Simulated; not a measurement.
**Nudged elastic band run: H$_{4}$S$_{2}$Si**

Input:

```yaml
crystal:
  periodic: [false, false, false]
  atoms:
    - { symbol: Si, position_ang: [-0.842223, 0.532531, -0.215033] }
    - { symbol: S, position_ang: [0.421248, -0.078373, 1.423264] }
    - { symbol: S, position_ang: [1.419854, -1.655163, 0.458981] }
    - { symbol: H, position_ang: [-1.712927, -0.586986, -0.653874] }
    - { symbol: H, position_ang: [-0.018847, 1.004399, -1.358895] }
    - { symbol: H, position_ang: [-1.66584, 1.651004, 0.318153] }
    - { symbol: H, position_ang: [2.460035, -0.935412, -0.018196] }
basis:
  gaussian: { orbitals: def2-SVP }
hamiltonian:
  xc: cam_b3lyp
  dispersion: d4
neb:
  order_check: false
  images: 5
  f_tol: 0.03
  max_iterations: 60
  final_atoms:
    - { symbol: Si, position_ang: [-0.71268859, 0.62514015, -0.3736131] }
    - { symbol: S, position_ang: [1.34540629, 0.59269009, 0.27183924] }
    - { symbol: S, position_ang: [1.29455817, -1.21636203, 1.3389841] }
    - { symbol: H, position_ang: [-0.99949285, -0.54065319, -1.24963315] }
    - { symbol: H, position_ang: [-0.86680859, 1.89083485, -1.14004593] }
    - { symbol: H, position_ang: [-1.63102641, 0.61189637, 0.7925956] }
    - { symbol: H, position_ang: [1.63135198, -2.03154624, 0.31427324] }
  initial_path:
    images:
      - { positions_ang: [[-0.842223, 0.532531, -0.215033], [0.421248, -0.078373, 1.423264], [1.419854, -1.655163, 0.458981], [-1.712927, -0.586986, -0.653874], [-0.018847, 1.004399, -1.358895], [-1.66584, 1.651004, 0.318153], [2.460035, -0.935412, -0.018196]] }
      - { positions_ang: [[-0.86253213, 0.45231043, -0.22651761], [0.27658017, -0.4278246, 1.28630019], [1.55207219, -1.49481449, 0.34128566], [-1.9160149, -0.35535444, -0.54649561], [-0.12699502, 0.75013855, -1.45049429], [-1.31382183, 1.67362031, 0.31028023], [2.45201153, -0.66607576, 0.24004142]] }
      - { positions_ang: [[-0.88284126, 0.37208986, -0.23800221], [0.13191234, -0.77727619, 1.14933638], [1.68429038, -1.33446599, 0.22359033], [-2.1191028, -0.12372288, -0.43911723], [-0.23514305, 0.49587809, -1.54209357], [-0.96180367, 1.69623663, 0.30240746], [2.44398806, -0.39673952, 0.49827885]] }
      - { positions_ang: [[-0.90315039, 0.29186929, -0.24948682], [-0.01275549, -1.12672779, 1.01237257], [1.81650856, -1.17411748, 0.10589499], [-2.3221907, 0.10790868, -0.33173884], [-0.34329107, 0.24161764, -1.63369286], [-0.6097855, 1.71885294, 0.29453469], [2.43596458, -0.12740328, 0.75651627]] }
      - { positions_ang: [[-0.83966312, 0.40295958, -0.29086225], [0.4399651, -0.5535885, 0.76552813], [1.6425251, -1.188199, 0.51692469], [-1.88129141, -0.10827861, -0.63770361], [-0.51779691, 0.79135671, -1.46914388], [-0.95019914, 1.34986742, 0.46055499], [2.16776038, -0.7621176, 0.60910193]] }
      - { positions_ang: [[-0.77617586, 0.51404986, -0.33223767], [0.8926857, 0.0195508, 0.51868368], [1.46854164, -1.20228051, 0.9279544], [-1.44039213, -0.3244659, -0.94366838], [-0.69230275, 1.34109578, -1.30459491], [-1.29061278, 0.98088189, 0.6265753], [1.89955618, -1.39683192, 0.46168758]] }
      - { positions_ang: [[-0.71268859, 0.62514015, -0.3736131], [1.34540629, 0.59269009, 0.27183924], [1.29455817, -1.21636203, 1.3389841], [-0.99949285, -0.54065319, -1.24963315], [-0.86680859, 1.89083485, -1.14004593], [-1.63102641, 0.61189637, 0.7925956], [1.63135198, -2.03154624, 0.31427324]] }
```

Run as:

```bash
$ dft run input.yaml --threads 1 --pin off --max-ram 2048MiB --backend cpu --events-out ev --progress --plain --runs-dir out
```

Output, in part (warnings, iteration lines, the closing report on the highest movable image, with atoms numbered from 0):

```
NEB end point (image 0): max|allowed force component| = 7.130e-3 eV/Å (the criterion of neb.relax_end_points is 1.000e-2)
NEB end point (image 6): max|allowed force component| = 4.192e-3 eV/Å (the criterion of neb.relax_end_points is 1.000e-2)
NEB iter   1: max|band force component| = 1.120e2 eV/Å  barrier→ = 43.6229 eV  barrier← = 43.6229 eV  Δτ_max = 0.2000 Å  (165 SCF iters)
NEB iter   2: max|band force component| = 5.446e1 eV/Å  barrier→ = 24.7001 eV  barrier← = 24.7001 eV  Δτ_max = 0.1970 Å  (141 SCF iters)
NEB iter   3: max|band force component| = 2.779e1 eV/Å  barrier→ = 8.9086 eV  barrier← = 8.9086 eV  Δτ_max = 0.1947 Å  (140 SCF iters)
NEB iter   4: max|band force component| = 1.412e1 eV/Å  barrier→ = 3.3028 eV  barrier← = 3.3028 eV  Δτ_max = 0.1983 Å  (140 SCF iters)
NEB iter   5: max|band force component| = 6.075e0 eV/Å  barrier→ = 1.3056 eV  barrier← = 1.3056 eV  Δτ_max = 0.2000 Å  (147 SCF iters)
NEB iter   6: max|band force component| = 2.753e0 eV/Å  barrier→ = 0.8224 eV  barrier← = 0.8224 eV  Δτ_max = 0.1995 Å  (142 SCF iters)
NEB iter   7: max|band force component| = 1.579e0 eV/Å  barrier→ = 0.7149 eV  barrier← = 0.7149 eV  Δτ_max = 0.1997 Å  (140 SCF iters)
NEB iter   8: max|band force component| = 1.272e0 eV/Å  barrier→ = 0.5060 eV  barrier← = 0.5060 eV  Δτ_max = 0.2000 Å  (141 SCF iters)
NEB iter   9: max|band force component| = 1.283e0 eV/Å  barrier→ = 0.3290 eV  barrier← = 0.3290 eV  Δτ_max = 0.2000 Å  (144 SCF iters)
NEB iter  10: max|band force component| = 7.136e-1 eV/Å  barrier→ = 0.2160 eV  barrier← = 0.2160 eV  Δτ_max = 0.1994 Å  (140 SCF iters)
NEB iter  11: max|band force component| = 5.184e-1 eV/Å  barrier→ = 0.1354 eV  barrier← = 0.1354 eV  Δτ_max = 0.2000 Å  (141 SCF iters)
NEB iter  12: max|band force component| = 5.248e-1 eV/Å  barrier→ = 0.1260 eV  barrier← = 0.1260 eV  Δτ_max = 0.1010 Å  (141 SCF iters)
NEB iter  13: max|band force component| = 3.898e-1 eV/Å  barrier→ = 0.1176 eV  barrier← = 0.1176 eV  CI = image 3  Δτ_max = 0.1004 Å  (143 SCF iters)
NEB iter  14: max|band force component| = 1.029e-1 eV/Å  barrier→ = 0.1149 eV  barrier← = 0.1149 eV  CI = image 3  Δτ_max = 0.0961 Å  (140 SCF iters)
NEB iter  15: max|band force component| = 5.961e-2 eV/Å  barrier→ = 0.1146 eV  barrier← = 0.1146 eV  CI = image 3  Δτ_max = 0.0166 Å  (136 SCF iters)
NEB iter  16: max|band force component| = 3.279e-2 eV/Å  barrier→ = 0.1144 eV  barrier← = 0.1144 eV  CI = image 3  Δτ_max = 0.0082 Å  (122 SCF iters)
NEB iter  17: max|band force component| = 1.675e-2 eV/Å  barrier→ = 0.1144 eV  barrier← = 0.1144 eV  CI = image 3  Δτ_max = 0.0000 Å  (235 SCF iters)
Total energy: -29605.07140426 eV, -1087.9663070683 hartree
Atom 0 at    -0.827060     0.583577    -0.316385 Å, force    -0.000657     0.001350     0.003275 eV/Å
Atom 1 at     0.977146     0.599524     0.895390 Å, force    -0.004005     0.000601    -0.002741 eV/Å
Atom 2 at     1.393210    -1.442364     1.107413 Å, force     0.002542    -0.000065    -0.002723 eV/Å
Atom 3 at    -1.153344    -0.824411    -0.647760 Å, force     0.001749     0.000784     0.000147 eV/Å
Atom 4 at    -0.595258     1.369969    -1.558267 Å, force     0.000574    -0.001055     0.001875 eV/Å
Atom 5 at    -1.941418     1.216565     0.437991 Å, force     0.000157     0.000454    -0.001822 eV/Å
Atom 6 at     2.208024    -1.570860     0.036017 Å, force    -0.000360    -0.002070     0.001990 eV/Å
Dipole moment:    -0.073339    -0.072710    -0.295786 e Å
```

The run converged. A vibrational analysis at the climbing image gives one clearly imaginary mode, 152i cm⁻¹: a first-order saddle point.

Final band (atoms are numbered from 1 in the order of the input):

```csv
image,path coordinate (Å),energy (eV),dihedral H4–Si1–S2–S3 (°)
0,0.00,0.000,59
1,0.56,0.030,40
2,1.13,0.086,19
3,1.69,0.114,-2
4,2.24,0.086,-24
5,2.80,0.029,-44
6,3.35,0.000,-62
```

Run time: 4 min on 1 thread of Arm Neoverse V2, with other jobs on the host, peak memory 0.17 GiB.
